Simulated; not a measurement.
Born–Oppenheimer molecular dynamics of F$_{2}$H$_{2}$Si (5 atoms, charge 0, multiplicity 1). It starts at the highest image of a converged band. Of that band: Neighbouring images differ by up to 1.6 eV, so the band resolves the path poorly. A vibrational analysis at the climbing image gives one clearly imaginary mode, 1200i cm⁻¹: a first-order saddle point.

These are results of an electronic-structure code, RKS PBE0-D4/def2-SVP, not measurements.

```json
{
 "ensemble": "NVE (velocity Verlet)",
 "time step": "0.5 fs",
 "steps asked": "200",
 "starting velocities drawn for": "100 K",
 "seed": "10645"
}
```

Frames 2.5 fs apart, positions in Å, forces in eV/Å.

Velocities at 70.0 fs (Å/ps):

```
Si 2.51 -3.34 3.65
H -113.11 -2.96 -46.95
F 1.55 -0.12 -6.20
H -10.67 21.39 -7.22
F 1.30 4.08 3.67
```

```xyz
5
Properties=species:S:1:pos:R:3:forces:R:3 time_fs=70.0 energy_less_start_eV=-0.893 T=2406
Si -0.110 0.075 0.334 -9.88 -0.75 -0.73
H -0.385 0.278 1.674 0.39 -0.23 2.92
F 1.346 -0.111 0.320 7.82 0.55 -0.81
H -1.638 0.550 0.148 1.57 1.26 -1.31
F -0.491 -1.195 -0.590 0.09 -0.83 -0.07
5
Properties=species:S:1:pos:R:3:forces:R:3 time_fs=72.5 energy_less_start_eV=-1.021 T=2733
Si -0.115 0.066 0.343 -9.07 -0.06 -0.21
H -0.650 0.260 1.649 1.15 -0.70 2.18
F 1.362 -0.110 0.304 6.20 0.86 -0.19
H -1.615 0.640 0.088 1.84 1.19 -1.50
F -0.488 -1.186 -0.581 -0.12 -1.28 -0.28
5
Properties=species:S:1:pos:R:3:forces:R:3 time_fs=75.0 energy_less_start_eV=-1.789 T=4710
Si -0.138 0.057 0.350 -6.28 0.60 1.48
H -0.848 0.202 1.749 1.91 -0.94 -0.23
F 1.397 -0.106 0.286 2.80 1.16 0.26
H -1.482 0.801 -0.059 2.00 0.89 -0.99
F -0.485 -1.181 -0.573 -0.43 -1.71 -0.52
5
Properties=species:S:1:pos:R:3:forces:R:3 time_fs=77.5 energy_less_start_eV=-2.538 T=6640
Si -0.175 0.049 0.361 -2.40 1.00 1.55
H -0.935 0.092 1.841 1.83 -0.57 -1.52
F 1.441 -0.100 0.270 -0.38 1.22 0.63
H -1.232 1.013 -0.262 1.72 0.23 0.00
F -0.483 -1.182 -0.566 -0.77 -1.88 -0.65
5
Properties=species:S:1:pos:R:3:forces:R:3 time_fs=80.0 energy_less_start_eV=-2.897 T=7561
Si -0.216 0.044 0.375 1.15 1.63 0.23
H -0.914 -0.052 1.846 1.28 -0.03 -1.74
F 1.484 -0.089 0.256 -2.43 1.00 0.97
H -0.880 1.236 -0.465 1.07 -0.93 1.16
F -0.484 -1.189 -0.562 -1.06 -1.67 -0.62
5
Properties=species:S:1:pos:R:3:forces:R:3 time_fs=82.5 energy_less_start_eV=-2.566 T=6708
Si -0.256 0.042 0.389 4.66 2.08 -2.38
H -0.821 -0.199 1.755 0.17 0.30 -0.34
F 1.520 -0.075 0.245 -3.41 0.63 1.23
H -0.468 1.404 -0.601 -0.19 -1.86 1.98
F -0.488 -1.201 -0.559 -1.22 -1.15 -0.49
5
Properties=species:S:1:pos:R:3:forces:R:3 time_fs=85.0 energy_less_start_eV=-1.608 T=4248
Si -0.285 0.044 0.398 7.50 2.14 -5.26
H -0.718 -0.331 1.651 -1.08 0.02 2.25
F 1.545 -0.059 0.237 -3.63 0.27 1.33
H -0.067 1.466 -0.621 -1.53 -1.93 2.06
F -0.497 -1.216 -0.559 -1.25 -0.50 -0.37
5
Properties=species:S:1:pos:R:3:forces:R:3 time_fs=87.5 energy_less_start_eV=-1.091 T=2911
Si -0.299 0.050 0.396 7.69 0.96 -4.11
H -0.672 -0.459 1.663 -0.87 0.34 1.51
F 1.558 -0.042 0.234 -3.31 -0.05 1.26
H 0.244 1.415 -0.521 -2.36 -1.39 1.58
F -0.509 -1.233 -0.559 -1.15 0.13 -0.24
5
Properties=species:S:1:pos:R:3:forces:R:3 time_fs=90.0 energy_less_start_eV=-0.961 T=2575
Si -0.297 0.059 0.386 6.01 -1.43 -0.88
H -0.677 -0.563 1.758 -0.16 1.22 -0.73
F 1.562 -0.025 0.235 -2.56 -0.37 1.08
H 0.418 1.284 -0.328 -2.37 -0.11 0.59
F -0.524 -1.250 -0.560 -0.92 0.68 -0.06
5
Properties=species:S:1:pos:R:3:forces:R:3 time_fs=92.5 energy_less_start_eV=-0.635 T=1736
Si -0.282 0.064 0.374 3.32 -4.73 1.59
H -0.693 -0.597 1.817 0.16 1.49 -1.61
F 1.557 -0.010 0.239 -1.69 -0.82 0.93
H 0.457 1.157 -0.104 -1.11 2.88 -1.01
F -0.543 -1.264 -0.561 -0.67 1.18 0.09
5
Properties=species:S:1:pos:R:3:forces:R:3 time_fs=95.0 energy_less_start_eV=-0.796 T=2158
Si -0.259 0.059 0.364 2.69 -5.65 1.82
H -0.701 -0.545 1.785 0.13 1.20 -1.41
F 1.547 0.003 0.246 -1.47 -1.18 0.75
H 0.425 1.194 0.067 -0.86 4.09 -1.27
F -0.564 -1.275 -0.562 -0.49 1.54 0.12
5
Properties=species:S:1:pos:R:3:forces:R:3 time_fs=97.5 energy_less_start_eV=-1.784 T=4691
Si -0.231 0.043 0.359 5.04 -1.15 -0.23
H -0.704 -0.423 1.675 -0.37 0.33 0.17
F 1.531 0.013 0.256 -1.97 -1.19 0.52
H 0.331 1.448 0.167 -2.37 0.34 -0.57
F -0.586 -1.281 -0.563 -0.33 1.66 0.11
```

Of the whole run (100 fs, mean temperature of the second half 4279 K): The conserved energy stayed within 1.6 meV per atom of its start (net change -0.27 meV per atom), so the integration is sound. The system heated up, since it started high on the potential surface and ran downhill. A run of 0.1 ps of so small a system gives no equilibrium averages. The orbitals stay closed-shell, which can raise the energy where a bond breaks towards radicals; this wasn't checked here.

Time of the run: 3.4 min on 1 thread of Arm Neoverse V2, with other jobs on the host, peak memory 0.099 GiB.
